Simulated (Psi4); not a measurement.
# wB97M-V/def2-SV(P) (sweep point 1) run of H2SO2 (SMILES O=[SH2]=O)

What is the vertical singlet–triplet gap of H2SO2 at wB97M-V/def2-SV(P) (sweep point 1)? The job is set up through a Python script.

The calculation is run with Psi4 1.11.

### 1 The molecule

The species is H2SO2 (5 atoms), meant as a singlet with charge 0. As SMILES, `O=[SH2]=O`. The coordinates come from a GFN2-xTB relaxation.

Bond lengths: O1–S2 1.425 Å, S2–O3 1.425 Å, S2–H4 1.399 Å, S2–H5 1.399 Å. Angles: O1–S2–O3 121.4°, O1–S2–H4 107.9°, O1–S2–H5 107.9°, O3–S2–H4 107.9°, O3–S2–H5 107.9°, H4–S2–H5 102.1°.

### 2 The energy at wB97M-V/def2-SV(P) (sweep point 1)

calc.py reads:

```python
import psi4

psi4.set_memory('1600 MB')
psi4.set_num_threads(1)
psi4.set_output_file('run.log', False)

geom = psi4.geometry("""
0 1
O     -0.986390     0.275820     1.043450
S      0.013430    -0.014140     0.070290
O      1.269430    -0.576280     0.440760
H     -0.558620    -0.842170    -0.901330
H      0.262150     1.156770    -0.653170
units angstrom
symmetry c1
""")

psi4.set_options({
    'basis': 'def2-SV(P)',
    'puream': True,
    'scf_type': 'pk',
    'dft_radial_points': 99,
    'dft_spherical_points': 590,
})

e = psi4.energy('wb97m-v')
print(f'total energy {e:.8f} hartree = {e * 27.211386:.5f} eV')
for k, v in sorted(psi4.core.scalar_variables().items()):
    print(f'{k:45s} {v:18.10f}')
```

Command:

```bash
$ python calc.py
```

run.log (excerpt; [...] marks lines left out):

```text
[...]
  Running in c1 symmetry.
[...]
  Nuclear repulsion =  128.453435721943805
[...]
  Multiplicity = 1
[...]
  Nalpha       = 17
  Nbeta        = 17
[...]
    Number of basis functions: 50
[...]
   @RKS iter   1:  -549.11954760884203    5.78125e-01   1.64186e-02 DIIS/ADIIS
[...]
   @RKS iter   8:  -549.40310206951415   -3.80988e-08   6.28504e-07 DIIS
[...]
    Orbital Energies [Eh]
    ---------------------
    Doubly Occupied:
       1A    -89.396044     2A    -19.341558     3A    -19.341528
       4A     -8.324005     5A     -6.238274     6A     -6.238110
       7A     -6.238059     8A     -1.258419     9A     -1.145449
      10A     -0.820814    11A     -0.677729    12A     -0.611212
      13A     -0.564009    14A     -0.456472    15A     -0.448875
      16A     -0.429342    17A     -0.415152
[...]
  @RKS Final Energy:  -549.40310206951415
   => Energetics <=
    Nuclear Repulsion Energy =            128.4534357219438050
    One-Electron Energy =               -1011.3078960025627566
    Two-Electron Energy =                 366.1224892149301695
    DFT Exchange-Correlation Energy =     -32.8106071619984405
    Empirical Dispersion Energy =           0.0000000000000000
    VV10 Nonlocal Energy =                  0.1394761581729817
    Total Energy =                       -549.4031020695141478
[...]
 Multipole Moments:
 ------------------------------------------------------------------------------------
     Multipole            Electronic (a.u.)      Nuclear  (a.u.)        Total (a.u.)
 ------------------------------------------------------------------------------------
 L = 1.  Multiply by 2.5417464519 to convert [e a0] to [Debye]
 Dipole X            :          0.1615216           -0.4111230           -0.2496014
 Dipole Y            :         -0.1708757            0.4362153            0.2653396
 Dipole Z            :          0.8464572           -2.1556109           -1.3091537
 Magnitude           :                                                    1.3588927
[...]
```

The script printed:

```text
total energy -549.40310207 hartree = -14950.01988 eV
CURRENT ENERGY                                   -549.4031020695
CURRENT REFERENCE ENERGY                         -549.4031020695
DD SOLVATION ENERGY                                 0.0000000000
DFT FUNCTIONAL TOTAL ENERGY                      -549.4031020695
DFT TOTAL ENERGY                                 -549.4031020695
DFT VV10 ENERGY                                     0.1394761582
DFT XC ENERGY                                     -32.8106071620
GRID ELECTRONS ALPHA                               16.9999997133
GRID ELECTRONS BETA                                16.9999997133
GRID ELECTRONS TOTAL                               33.9999994265
NUCLEAR REPULSION ENERGY                          128.4534357219
ONE-ELECTRON ENERGY                             -1011.3078960026
PCM POLARIZATION ENERGY                             0.0000000000
PE ENERGY                                           0.0000000000
SCF ITERATION ENERGY                             -549.4031020695
SCF ITERATIONS                                      8.0000000000
SCF TOTAL ENERGY                                 -549.4031020695
TWO-ELECTRON ENERGY                               366.1224892149
XC GRID RADIAL POINTS                              99.0000000000
XC GRID SPHERICAL POINTS                          590.0000000000
XC GRID TOTAL POINTS                           276607.0000000000
```

It took 60 s on 1 thread of Intel Xeon Platinum 8375C at 2.90GHz (Ice Lake), shared host; peak memory 1.1 GiB.

### 3 The triplet at the same level

run.py reads:

```python
import psi4

psi4.set_memory('1600 MB')
psi4.set_num_threads(1)
psi4.set_output_file('h2o2s.out', False)

molecule = psi4.geometry("""
0 3
O     -0.986390     0.275820     1.043450
S      0.013430    -0.014140     0.070290
O      1.269430    -0.576280     0.440760
H     -0.558620    -0.842170    -0.901330
H      0.262150     1.156770    -0.653170
symmetry c1
""")

psi4.set_options({
    'basis': 'def2-SV(P)',
    'reference': 'uks',
    'puream': True,
    'scf_type': 'pk',
    'dft_radial_points': 99,
    'dft_spherical_points': 590,
    'maxiter': 150,
})

result = psi4.energy('WB97M-V')
print(f'total energy {result:.8f} hartree = {result * 27.211386:.5f} eV')
```

Command:

```bash
$ python run.py
```

h2o2s.out (excerpt; [...] marks lines left out):

```text
[...]
  Running in c1 symmetry.
[...]
  Nuclear repulsion =  128.453435721943805
[...]
  Multiplicity = 3
[...]
  Nalpha       = 18
  Nbeta        = 16
[...]
    Number of basis functions: 50
[...]
   @UKS iter   1:  -548.97970945793304    7.17963e-01   1.27503e-02 DIIS/ADIIS
[...]
   @UKS iter  11:  -549.15358198849094   -2.03911e-08   3.54424e-07 DIIS
[...]
   @S^2 Observed:                2.008286123E+00
[...]
    Orbital Energies [Eh]
    ---------------------
    Alpha Occupied:
       1A    -89.374439     2A    -19.421424     3A    -19.421391
       4A     -8.321200     5A     -6.233968     6A     -6.233771
       7A     -6.232227     8A     -1.321542     9A     -1.216121
      10A     -0.864488    11A     -0.727367    12A     -0.671569
      13A     -0.629173    14A     -0.533752    15A     -0.524042
      16A     -0.497004    17A     -0.487993    18A     -0.176002
    Alpha Virtual:
      19A      0.077888    20A      0.121744    21A      0.146444
      22A      0.380892    23A      0.434766    24A      0.482773
      25A      0.620933    26A      0.676376    27A      0.687596
[...]
  @UKS Final Energy:  -549.15358198849094
   => Energetics <=
    Nuclear Repulsion Energy =            128.4534357219438050
    One-Electron Energy =               -1009.9112876984680724
    Two-Electron Energy =                 364.9315565948315907
    DFT Exchange-Correlation Energy =     -32.7664159414480807
    Empirical Dispersion Energy =           0.0000000000000000
    VV10 Nonlocal Energy =                  0.1391293346496946
    Total Energy =                       -549.1535819884909415
[...]
 Multipole Moments:
 ------------------------------------------------------------------------------------
     Multipole            Electronic (a.u.)      Nuclear  (a.u.)        Total (a.u.)
 ------------------------------------------------------------------------------------
 L = 1.  Multiply by 2.5417464519 to convert [e a0] to [Debye]
 Dipole X            :          0.3723052           -0.4111230           -0.0388178
 Dipole Y            :         -0.3928627            0.4362153            0.0433526
 Dipole Z            :          1.9489319           -2.1556109           -0.2066790
 Magnitude           :                                                    0.2147148
[...]
```

Standard output:

```text
total energy -549.15358199 hartree = -14943.23009 eV
```

Wall time 75 s (1 thread of Intel Xeon Platinum 8375C at 2.90GHz (Ice Lake), shared host); peak memory 1.1 GiB.

### 4 Summary of results

At wB97M-V/def2-SV(P) (sweep point 1):

```
                                        quantity          value
                           singlet: total energy  -549.40310 Eh
                          singlet: dipole moment         3.45 D
                            singlet: HOMO energy      -11.30 eV
                            singlet: LUMO energy        1.68 eV
                          singlet: HOMO–LUMO gap       12.97 eV
                           triplet: total energy  -549.15358 Eh
                          triplet: dipole moment         0.55 D
     triplet: HOMO energy (highest over α and β)       -4.79 eV
                                   triplet: ⟨S²⟩          2.008
vertical energy of the triplet above the singlet       6.790 eV
```

In words: At this shape the triplet lies 6.79 eV (655 kJ/mol) above the singlet.
